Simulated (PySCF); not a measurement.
# C6H7+: a tour of settings, part 2 of 2

PySCF 2.14.0. Atoms count from 0. Earlier steps stand in the parts before.

**5. NMR shieldings: B3LYP/STO-3G**

What the job is given:

```
{"job": {"kind": "nmr", "xc": "B3LYP", "basis": "STO-3G", "pop": false}, "charge": 1, "multiplicity": 1}
C      3.615140     0.182215     0.203220
C      2.477704    -0.197268     0.023443
C      1.188346    -0.638929    -0.183342
C      0.070230     0.140133     0.056491
C     -1.205707    -0.335313    -0.168349
C     -2.412183     0.426137     0.056375
H      4.607163     0.507328     0.357503
H      1.077940    -1.653920    -0.554124
H      0.205138     1.147789     0.429301
H     -1.322933    -1.348338    -0.541755
H     -2.232989     1.432123     0.426592
H     -3.068913    -0.120355     0.743698
H     -3.003325     0.458884    -0.866782
```

Method: GIAO B3LYP/STO-3G NMR shielding, non-relativistic, gas phase.

The log of the run:

```text
coarse grid: 10856 points
cycle   1  E = -229.6498160228  dE =  1.113e+00  |g| = 2.419e-01  |ddm| = 4.847e+00
cycle   2  E = -229.6155549422  dE =  3.426e-02  |g| = 3.787e-01  |ddm| = 8.259e-01
cycle   3  E = -229.6643580447  dE = -4.880e-02  |g| = 1.243e-01  |ddm| = 6.575e-01
cycle   4  E = -229.6698986621  dE = -5.541e-03  |g| = 3.763e-02  |ddm| = 1.984e-01
cycle   5  E = -229.6702075147  dE = -3.089e-04  |g| = 1.429e-02  |ddm| = 4.967e-02
cycle   6  E = -229.6702860780  dE = -7.856e-05  |g| = 4.900e-03  |ddm| = 2.605e-02
cycle   7  E = -229.6702936995  dE = -7.621e-06  |g| = 8.413e-04  |ddm| = 6.479e-03
final grid: 104856 points
cycle   8  E = -229.6565479750  dE = -5.785e-06  |g| = 2.671e-03  |ddm| = 1.114e-02
cycle   9  E = -229.6565463180  dE =  1.657e-06  |g| = 3.248e-03  |ddm| = 8.294e-03
cycle  10  E = -229.6565499673  dE = -3.649e-06  |g| = 1.100e-03  |ddm| = 6.477e-03
cycle  11  E = -229.6565505036  dE = -5.363e-07  |g| = 2.551e-04  |ddm| = 1.962e-03
cycle  12  E = -229.6565505216  dE = -1.801e-08  |g| = 6.390e-05  |ddm| = 3.063e-04
cycle  13  E = -229.6565505228  dE = -1.197e-09  |g| = 1.115e-05  |ddm| = 7.975e-05
cycle  14  E = -229.6565505229  dE = -4.695e-11  |g| = 3.592e-06  |ddm| = 1.936e-05
converged SCF energy = -229.6565505229

GIAO shielding tensors (ppm)
atom      isotropic    diamagn.    paramagn.     s11        s22        s33       span
  0 C       67.639     261.405    -193.767      1.269     82.334    119.313    118.043
  1 C      153.284     263.221    -109.937     98.942    116.888    244.021    145.079
  2 C       84.709     249.831    -165.122      0.595     49.537    203.996    203.401
  3 C      109.330     253.124    -143.794     33.123     89.051    205.817    172.693
  4 C       53.870     250.261    -196.392    -40.047     -2.192    203.848    243.895
  5 C      198.842     243.225     -44.382    177.160    209.196    210.171     33.010
  6 H       22.295      28.388      -6.093     18.626     23.949     24.311      5.685
  7 H       23.817      28.766      -4.949     22.455     22.700     26.297      3.842
  8 H       24.459      32.485      -8.026     21.866     22.320     29.192      7.326
  9 H       22.897      30.728      -7.832     18.167     23.487     27.036      8.869
 10 H       29.313      29.207       0.106     24.697     28.518     34.723     10.026
 11 H       29.133      26.662       2.471     25.286     26.208     35.904     10.618
 12 H       29.128      26.667       2.461     25.277     26.211     35.896     10.619
```

Run time: 3.7 s. Hardware: 1 thread of Intel Xeon Platinum 8259CL at 2.50GHz, shared host; peak memory 0.41 GiB.

Key values: δ C4 179.8, C0 166.0, C2 148.9, C3 124.3, H6 10.83, H9 10.23 ppm.

**6. Ultraviolet spectrum: LDA/MINI**

The job, as its differences from that of step 5:

```diff
@@ -1,2 +1,2 @@
-{"job": {"kind": "nmr", "xc": "B3LYP", "basis": "STO-3G", "pop": false}, "charge": 1, "multiplicity": 1}
+{"job": {"kind": "uv", "xc": "LDA", "basis": "MINI", "nstates": 12, "ntriplets": 2, "tda": true, "scf": {"damp": 0.1}}, "charge": 1, "multiplicity": 1}
 C      3.615140     0.182215     0.203220
```

With the program's defaults for keys left out, this is: TDA LDA/MINI, vertical, gas phase, core orbitals frozen in the response.

The log of the run:

```text
damping 0.10 in the first 6 cycles
final grid: 104856 points
cycle   1  E = -228.2726069627  dE =  1.187e+00  |g| = 2.240e-01  |ddm| = 5.813e+00
cycle   2  E = -228.2341483670  dE =  3.846e-02  |g| = 3.811e-01  |ddm| = 9.070e-01
cycle   3  E = -228.0802356265  dE =  1.539e-01  |g| = 7.357e-01  |ddm| = 1.624e+00
cycle   4  E = -227.2571032685  dE =  8.231e-01  |g| = 1.374e+00  |ddm| = 3.314e+00
cycle   5  E = -218.2011543666  dE =  9.056e+00  |g| = 3.680e+00  |ddm| = 1.146e+01
cycle   6  E = -195.5043687691  dE =  2.270e+01  |g| = 4.418e+00  |ddm| = 2.174e+01
cycle   7  E = -172.2149143785  dE =  2.329e+01  |g| = 3.192e+00  |ddm| = 3.330e+01
cycle   8  E = -178.4726618456  dE = -6.258e+00  |g| = 4.226e+00  |ddm| = 3.537e+01
cycle   9  E = -205.1705215305  dE = -2.670e+01  |g| = 4.217e+00  |ddm| = 1.434e+01
cycle  10  E = -216.8546578630  dE = -1.168e+01  |g| = 4.619e+00  |ddm| = 1.143e+01
[... 60 cycles left out ...]
cycle  71  E = -178.3987143032  dE = -7.278e+00  |g| = 4.523e+00  |ddm| = 3.589e+01
cycle  72  E = -177.7798760823  dE =  6.188e-01  |g| = 4.514e+00  |ddm| = 9.674e-01
cycle  73  E = -185.5689491791  dE = -7.789e+00  |g| = 5.539e+00  |ddm| = 1.233e+01
cycle  74  E = -182.6434420035  dE =  2.926e+00  |g| = 4.305e+00  |ddm| = 4.456e+00
cycle  75  E = -183.2050997330  dE = -5.617e-01  |g| = 4.371e+00  |ddm| = 2.651e+00
cycle  76  E = -183.5225188258  dE = -3.174e-01  |g| = 4.462e+00  |ddm| = 1.908e+00
cycle  77  E = -180.3250571799  dE =  3.197e+00  |g| = 4.269e+00  |ddm| = 1.025e+01
cycle  78  E = -182.7645571959  dE = -2.440e+00  |g| = 4.323e+00  |ddm| = 8.030e+00
cycle  79  E = -171.1779570018  dE =  1.159e+01  |g| = 2.526e+00  |ddm| = 3.585e+01
cycle  80  E = -179.6464602637  dE = -8.469e+00  |g| = 4.380e+00  |ddm| = 3.565e+01
SCF not converged, last energy = -179.6464602637
```

Wall time 18 s (1 thread of Intel Xeon Platinum 8259CL at 2.50GHz, shared host); peak memory 0.35 GiB.

Diagnosis: After 80 cycles the gradient is still 4.4e+00. Numbers printed on the way are no properties of the molecule.

**7. Run by run: NMR shifts**

Shifts (ppm) of some atoms, chosen among heavy atoms and hydrogens apart, with basis size and wall time:

| run | C4 | C2 | C0 | C3 | C1 | H6 | H7 | functions | time |
| --- | --- | --- | --- | --- | --- | --- | --- | --- | --- |
| CAM-B3LYP/pcSseg-1 | 244.7 | 204.7 | 199.1 | 156.2 | 92.9 | 9.33 | 8.42 | 137 | 21 s |
| B3LYP/STO-3G | 179.8 | 148.9 | 166.0 | 124.3 | 80.3 | 10.83 | 9.31 | 37 | 3.7 s |

**8. What came out**

What follows sums up all 2 parts.

```
                                                                   quantity                                            value
                                ¹³C shifts against TMS (CAM-B3LYP/pcSseg-1)       244.7, 204.7, 199.1, 156.2, 92.9, 36.4 ppm
¹H shifts against TMS (CAM-B3LYP/pcSseg-1, means over atoms taken as alike)                 9.66, 9.33, 8.42, 8.04, 3.69 ppm
                                             lowest singlet (OPBE/def2-SVP)                      2.72 eV (456 nm), f = 0.000
                                                   range of the shift of C4                               179.8 to 244.7 ppm
                                              property runs in this session  5, of which 1 failed and 2 gave unsound results
```

What this shows: Single values in the summary come from the first sound run of each kind (CAM-B3LYP/pcSseg-1; OPBE/def2-SVP), which need not be the best level. C4 (carbocation centre) lies farthest downfield among carbon, at 244.7 ppm; the empty p orbital gives low-energy magnetic excitations and strong deshielding. At CAM-B3LYP/pcSseg-1: The largest span, 344 ppm, is at C4, where the paramagnetic term is -318 ppm. The lowest singlet, at 2.72 eV, is HOMO→LUMO 0.99 and is dark. Across the 2 runs the shift of C4 moves most, between 179.8 (B3LYP/STO-3G) and 244.7 ppm (CAM-B3LYP/pcSseg-1). A minimal basis is unusable for shieldings, so that end is no result.
